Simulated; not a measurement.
Ideal-gas functions of CH6SSi (`CS[SiH3]`) at 298.15 K and 1 bar, from a frequency run at PBE0-D4/def2-TZVP.

Molar mass 78.21 g/mol, point group Cs (symmetry number 1), electronic degeneracy 1, moments of inertia 36.239, 118.174, 145.36 u Å². Harmonic wavenumbers (cm⁻¹, unscaled): 119, 136, 174, 517, 619, 629, 729, 913, 922, 959, 970, 990, 1349, 1468, 1475, 2211, 2212, 2248, 3062, 3151, 3160.

Use S(trans) = R[1.5 ln M + 2.5 ln T − 1.1517]; rotational temperatures θ = 24.2544 K / I; S(rot) = R[ln(√π/σ · √(T³/θAθBθC)) + 1.5]; for each mode x = 1.438777 ν̃/T, S = R[x/(eˣ − 1) − ln(1 − e⁻ˣ)] and H = RT x/(eˣ − 1); 1 cm⁻¹ = 0.0119627 kJ/mol; R = 8.31446 J/(mol·K).

Problem. By hand: the entropy, in J/(mol·K).

Solution. Translation 163.2. Rotation: θ = 0.6693, 0.2052, 0.1669 K, giving 104.0. Vibration, mode by mode: 13.04, 11.96, 10.01, 2.58, 1.75, 1.68, 1.14, 0.55, 0.54, 0.46, 0.44, 0.41, 0.09, 0.06, 0.05, 0.00, 0.00, 0.00, 0.00, 0.00, 0.00, in all 44.8. Electronic 0.0. Sum 312.0 J/(mol·K).

Problem. By hand: H − E and G − E in kJ/mol, counted from the electronic energy.

Solution. Zero-point energy ½ × 28013 × 0.0119627 = 167.6; thermal vibration 7.4; translation, rotation and pV give 4 RT = 9.9. H − E = 184.9 kJ/mol, and G − E = 184.9 − 298.15 × 312.0/1000 = 91.9 kJ/mol.

Vibration gives 14 % of the entropy, 25.0 J/(mol·K) of it from the modes under 150 cm⁻¹: soft modes count most, and the harmonic formula is weakest for them.

Wall times of runs on this molecule (9 atoms): PBE0-D4/def2-TZVP relaxation, 6.5 s; PBE0-D4/def2-TZVP vibrational analysis, 39 s. They ran on 4 threads of Arm Neoverse V2. The hosts were shared with other jobs. The program was a development build.
